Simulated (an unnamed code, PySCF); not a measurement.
System: C$_{2}$H$_{6}$BO (charge 0, doublet). It need not be the lowest isomer of its formula. SMILES: CB(C)[O]
Geometry: optimised at B3LYP-D3(BJ)/def2-TZVP (unnamed code).


Wanted: enthalpy of formation at 298 K (from the atomisation energy, B3LYP-D3(BJ)/def2-TZVP harmonic zero-point and thermal terms from PySCF, and the atoms' enthalpies of formation in the G2/97 table, which holds older values for B and Si; no spin-orbit terms, and no core term in the frozen-core levels), in eV. Cores are frozen in the correlated levels unless marked. Open shells are spin-unrestricted. Spin-orbit coupling is left out. Non-relativistic unless marked X2C. The coupled-cluster limit lacks core correlation, which all-electron functionals hold. CBS marks a two-point X^-3 extrapolation of the correlation energy; Hartree-Fock from the larger set.

```
level                           program  enthalpy of formation at 298 K (eV)
-----------------------  --------------  -----------------------------------
HF/6-31G                        unnamed                                 8.88
PBE0/6-31G*                     unnamed                                -2.39
PBE0/def2-SVP                   unnamed                                -2.67
BHLYP-D3(BJ)/def2-TZVPD  unnamed + dftd3                                -1.23
CAM-B3LYP-D4/def2-TZVPD  unnamed + dftd4                                -2.38
B2PLYP-D4/def2-TZVPD    unnamed + dftd4                                -1.73
MP2/6-31G                       unnamed                                 3.40
```

What does CCSD(T)/CBS(aug-cc-pVTZ,aug-cc-pVQZ) (unnamed code) give?

-1.87 eV
